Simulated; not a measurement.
System: 1T (CdI2-type) TaSe2 (undistorted form, which takes a superstructure on cooling). Method: RPBE (PAW).

Numerical settings: plane-wave cutoff 520 eV, scalar-relativistic PAW data made under PBE.

Computed at the level's own relaxed cell.

Question: What does this level give for the volume per atom, equilibrium lattice constant a and lattice parameter c?

Answer: 
- volume per atom: 30.44 Å³/atom
- equilibrium lattice constant a: 3.540 Å
- lattice parameter c: 8.417 Å

Note: the cell comes from a level without a dispersion term, which matters for the spacing of layers, chains or molecules; the relaxation could not lower the start's symmetry, so the cell can be a saddle point above a distorted one; the bulk modulus comes from volumes at which shape and atoms were relaxed; the cell has widely spaced layers and the level no dispersion term, so their spacing and the moduli can rest on weak binding.

Spin–orbit coupling is not included.
